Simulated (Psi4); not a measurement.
# C4H6 (1,3-butadiene) at BHLYP/6-31G(d) (spherical functions)

Aim: the vertical singlet–triplet gap of C4H6 (1,3-butadiene) at BHLYP/6-31G* (spherical functions), from 2 runs. 

The results are computed with Psi4 1.11.

## (1) Starting point

C4H6: 10 atoms, total charge 0, spin state singlet. SMILES: `C=CC=C`. The coordinates come from a PBE0-D4/def2-TZVP relaxation. This is one conformer, not always the lowest.

Bond lengths: C1–C2 1.332 Å, C2–C3 1.449 Å, C3–C4 1.332 Å, C1–H5 1.085 Å, C1–H6 1.083 Å, C2–H7 1.088 Å, C3–H8 1.088 Å, C4–H9 1.085 Å, C4–H10 1.083 Å. Some angles: C1–C2–C3 124.1°, C2–C3–C4 124.1°, C1–C2–H7 119.5°, C3–C2–H7 116.4°, C2–C1–H5 121.2°, C2–C1–H6 121.7°, C2–C3–H8 116.4°, C4–C3–H8 119.5°, C3–C4–H9 121.2°, C3–C4–H10 121.7°.

## (2) Energy and forces at BHLYP/6-31G(d) (spherical functions)

File job.py:

```python
import psi4

psi4.set_memory('1600 MB')
psi4.set_num_threads(1)
psi4.core.set_output_file('c4h6.out', False)

mol = psi4.geometry("""
C
C 1 1.332028
C 2 1.44876 1 124.05423
C 3 1.332112 2 124.05425 1 -179.98806
H 1 1.085332 2 121.22431 3 0.0092
H 1 1.083045 5 117.09299 2 -179.98705
H 2 1.088085 1 119.54407 6 -0.00228
H 3 1.088073 4 119.54292 2 -179.99821
H 4 1.085422 3 121.22025 8 -179.99818
H 4 1.082981 9 117.09665 3 179.99187
units angstrom
symmetry c1
""")

psi4.set_options({
    'puream': True,
    'e_convergence': 1e-09,
    'd_convergence': 1e-08,
    'scf_type': 'pk',
    'dft_radial_points': 99,
    'dft_spherical_points': 590,
})

energy_value, wavefunction = psi4.gradient('bhhlyp/6-31G*', molecule=mol, return_wfn=True)
psi4.oeprop(wavefunction, 'MULLIKEN_CHARGES', 'MAYER_INDICES', 'QUADRUPOLE', title='BHHLYP')
print('gradient / Eh bohr^-1')
print(energy_value.np.round(6))
print(f'energy = {wavefunction.energy():.10f} Eh')
for k, v in sorted(psi4.core.scalar_variables().items()):
    print(f'{k:45s} {v:18.10f}')
```

Launch:

```console
$ python job.py
```

c4h6.out (excerpt; [...] marks lines left out):

```text
[...]
  Running in c1 symmetry.
[...]
  Nuclear repulsion =  104.141000231634067
[...]
  Multiplicity = 1
[...]
  Nalpha       = 15
  Nbeta        = 15
[...]
    Number of basis functions: 68
[...]
   @RKS iter   1:  -155.72326826689377   -6.14811e-01   7.58914e-03 DIIS/ADIIS
[...]
   @RKS iter  10:  -155.88238839726759   -5.82645e-12   9.28799e-09 DIIS
[...]
    Orbital Energies [Eh]
    ---------------------
    Doubly Occupied:
       1A    -10.592114     2A    -10.591632     3A    -10.582597
       4A    -10.582583     5A     -0.919424     6A     -0.838856
       7A     -0.693269     8A     -0.633572     9A     -0.538749
      10A     -0.532707    11A     -0.459610    12A     -0.450324
      13A     -0.406095    14A     -0.374628    15A     -0.269776
[...]
  @RKS Final Energy:  -155.88238839726759
   => Energetics <=
    Nuclear Repulsion Energy =            104.1410002316340666
    One-Electron Energy =                -414.1937067876316405
    Two-Electron Energy =                 166.5671798145770595
    DFT Exchange-Correlation Energy =     -12.3968616558470739
    Empirical Dispersion Energy =           0.0000000000000000
    VV10 Nonlocal Energy =                  0.0000000000000000
    Total Energy =                       -155.8823883972675901
[...]
  -Total Gradient:
     Atom            X                  Y                   Z
    ------   -----------------  -----------------  -----------------
       1        0.000014489311    -0.000087494641    -0.000800158122
       2        0.000003723019    -0.006849108367     0.004609918725
       3        0.000004143504     0.006845509192    -0.004717377675
       4       -0.000011744540    -0.000008194486     0.000899253927
       5       -0.000008960232    -0.004110812527    -0.001720226617
       6       -0.000003688641     0.003972340088    -0.001822507103
       7       -0.000003033081     0.004069825095     0.002378425424
       8       -0.000001543508    -0.004063012147    -0.002374655991
       9       -0.000001321823     0.004167704591     0.001748870144
      10        0.000007935616    -0.003936756930     0.001798457509
[...]
 Multipole Moments:
 ------------------------------------------------------------------------------------
     Multipole            Electronic (a.u.)      Nuclear  (a.u.)        Total (a.u.)
 ------------------------------------------------------------------------------------
 L = 1.  Multiply by 2.5417464519 to convert [e a0] to [Debye]
 Dipole X            :          0.0001810           -0.0002114           -0.0000305
 Dipole Y            :         -0.0001639            0.0001453           -0.0000186
 Dipole Z            :         -0.0000410            0.0000169           -0.0000241
 Magnitude           :                                                    0.0000431
 L = 2.  Multiply by 1.3450342976 to convert [e a0^2] to [Debye ang]
 Quadrupole XX       :        -20.9266494            0.0000016          -20.9266478
 Quadrupole XY       :         -0.0019622            0.0015472           -0.0004150
[...]
  Mulliken Charges: (a.u.)
   Center  Symbol    Alpha    Beta     Spin     Total
       1     C     3.19198  3.19198  0.00000 -0.38397
       2     C     3.04550  3.04550  0.00000 -0.09101
       3     C     3.04552  3.04552  0.00000 -0.09104
       4     C     3.19198  3.19198  0.00000 -0.38397
       5     H     0.42053  0.42053  0.00000  0.15894
       6     H     0.41856  0.41856  0.00000  0.16288
       7     H     0.42342  0.42342  0.00000  0.15317
       8     H     0.42341  0.42341  0.00000  0.15317
       9     H     0.42053  0.42053  0.00000  0.15893
      10     H     0.41855  0.41855  0.00000  0.16289
[...]
```

On the terminal:

```text
gradient / Eh bohr^-1
[[ 1.400e-05 -8.700e-05 -8.000e-04]
 [ 4.000e-06 -6.849e-03  4.610e-03]
 [ 4.000e-06  6.846e-03 -4.717e-03]
 [-1.200e-05 -8.000e-06  8.990e-04]
 [-9.000e-06 -4.111e-03 -1.720e-03]
 [-4.000e-06  3.972e-03 -1.823e-03]
 [-3.000e-06  4.070e-03  2.378e-03]
 [-2.000e-06 -4.063e-03 -2.375e-03]
 [-1.000e-06  4.168e-03  1.749e-03]
 [ 8.000e-06 -3.937e-03  1.798e-03]]
energy = -155.8823883973 Eh
CURRENT ENERGY                                   -155.8823883973
CURRENT REFERENCE ENERGY                         -155.8823883973
DD SOLVATION ENERGY                                 0.0000000000
DFT FUNCTIONAL TOTAL ENERGY                      -155.8823883973
DFT TOTAL ENERGY                                 -155.8823883973
DFT VV10 ENERGY                                     0.0000000000
DFT XC ENERGY                                     -12.3968616558
GRID ELECTRONS ALPHA                               14.9999996313
GRID ELECTRONS BETA                                14.9999996313
GRID ELECTRONS TOTAL                               29.9999992626
NUCLEAR REPULSION ENERGY                          104.1410002316
ONE-ELECTRON ENERGY                              -414.1937067876
PCM POLARIZATION ENERGY                             0.0000000000
PE ENERGY                                           0.0000000000
SCF ITERATION ENERGY                             -155.8823883973
SCF ITERATIONS                                     10.0000000000
SCF TOTAL ENERGY                                 -155.8823883973
TWO-ELECTRON ENERGY                               166.5671798146
XC GRID RADIAL POINTS                              99.0000000000
XC GRID SPHERICAL POINTS                          590.0000000000
XC GRID TOTAL POINTS                           548421.0000000000
```

It took 19 s on 1 thread of Intel Xeon Platinum 8259CL at 2.50GHz (Skylake/Cascade Lake), shared host; peak memory 1.2 GiB.

## (3) The triplet at the same level

File job.json:

```json
{
  "schema_name": "qcschema_input",
  "schema_version": 1,
  "molecule": {
    "schema_name": "qcschema_molecule",
    "schema_version": 2,
    "symbols": ["C", "C", "C", "C", "H", "H", "H", "H", "H", "H"],
    "geometry": [-2.34080375, 1.54428419, -2.02465257, -1.04388471, 0.85680182, 0.02022007, 1.07544314, -0.87588806, -0.01927521, 2.3721732, -1.56374837, 2.02578641, -1.86081331, 0.81844038, -3.88187541, -3.91551253, 2.84668343, -1.911269, -1.56998446, 1.61609378, 1.85722284, 1.60173186, -1.63499104, -1.85627797, 1.89161585, -0.83828251, 3.88319821, 3.94688198, -2.86595864, 1.91240284],
    "molecular_charge": 0,
    "molecular_multiplicity": 3,
    "fix_symmetry": "c1",
    "fix_com": true,
    "fix_orientation": true
  },
  "driver": "gradient",
  "model": {
    "method": "bhhlyp",
    "basis": "6-31G*"
  },
  "keywords": {
    "reference": "uks",
    "puream": true,
    "e_convergence": 1e-09,
    "d_convergence": 1e-08,
    "scf_type": "pk",
    "dft_radial_points": 99,
    "dft_spherical_points": 590,
    "maxiter": 200,
    "scf_properties": ["MAYER_INDICES", "MULLIKEN_CHARGES", "DIPOLE"]
  }
}
```

Launch:

```console
$ psi4 --qcschema job.json -n 1 --memory 1600MB
```

stdout (excerpt; [...] marks lines left out):

```text
[...]
  Running in c1 symmetry.
[...]
  Nuclear repulsion =  104.141005071565658
[...]
  Multiplicity = 3
[...]
  Nalpha       = 16
  Nbeta        = 14
[...]
    Number of basis functions: 68
[...]
   @UKS iter   1:  -155.60306783906535   -4.94611e-01   7.44314e-03 ADIIS/DIIS
[...]
   @UKS iter  17:  -155.76188388233183   -3.80851e-12   2.96958e-09 DIIS
[...]
   @S^2 Observed:                2.007995840E+00
[...]
  @UKS Final Energy:  -155.76188388233183
   => Energetics <=
    Nuclear Repulsion Energy =            104.1410050715656581
    One-Electron Energy =                -414.0483806868663805
    Two-Electron Energy =                 166.5597132328724115
    DFT Exchange-Correlation Energy =     -12.4142214999034994
    Empirical Dispersion Energy =           0.0000000000000000
    VV10 Nonlocal Energy =                  0.0000000000000000
    Total Energy =                       -155.7618838823318299
[...]
 Multipole Moments:
 ------------------------------------------------------------------------------------
     Multipole            Electronic (a.u.)      Nuclear  (a.u.)        Total (a.u.)
 ------------------------------------------------------------------------------------
 L = 1.  Multiply by 2.5417464519 to convert [e a0] to [Debye]
 Dipole X            :         -0.4713066            0.4714867            0.0001800
 Dipole Y            :          0.2891467           -0.2893171           -0.0001704
 Dipole Z            :         -0.0157741            0.0158737            0.0000996
 Magnitude           :                                                    0.0002672
[...]
  -Total Gradient:
     Atom            X                  Y                   Z
    ------   -----------------  -----------------  -----------------
       1        0.062518316340    -0.033698604666     0.095451558095
       2       -0.119368821932     0.080968186321    -0.090009617911
       3        0.119487977250    -0.081052475409     0.090233983136
       4       -0.062589477308     0.033728624362    -0.095732057539
       5        0.002339903038    -0.002702616623    -0.004405476664
       6       -0.003599446202     0.003286748274     0.001991401723
       7       -0.002174935541     0.002466580370     0.003840516970
       8        0.002182061662    -0.002462155945    -0.003837288128
       9       -0.002362994649     0.002728725525     0.004461772148
      10        0.003567416921    -0.003263012984    -0.001994791768
[...]
```

It took 43 s on 1 thread of Intel Xeon Platinum 8259CL at 2.50GHz (Skylake/Cascade Lake), shared host; peak memory 1.2 GiB.

## (4) Summary of results

At BHLYP/6-31G* (spherical functions):

| quantity | value |
| --- | --- |
| singlet: total energy | -155.88239 Eh |
| singlet: dipole moment | 0.00 D |
| singlet: HOMO energy | -7.34 eV |
| singlet: LUMO energy | 0.76 eV |
| singlet: HOMO–LUMO gap | 8.10 eV |
| singlet: largest force on an atom | 0.427 eV/Å |
| triplet: total energy | -155.76188 Eh |
| triplet: dipole moment | 0.00 D |
| triplet: HOMO energy (highest over α and β) | -3.99 eV |
| triplet: LUMO energy (lowest over α and β) | -2.53 eV |
| triplet: ⟨S²⟩ | 2.008 |
| triplet: largest force on an atom | 8.755 eV/Å |
| vertical energy of the triplet above the singlet | 3.279 eV |

What this shows: At this shape the triplet lies 3.28 eV (316 kJ/mol) above the singlet. The largest force (singlet) is 0.43 eV/Å: the shape isn't a stationary point for this species at this level. Mulliken charges (triplet) run from -0.37 on C1 to +0.16 on H10; they depend strongly on the basis.
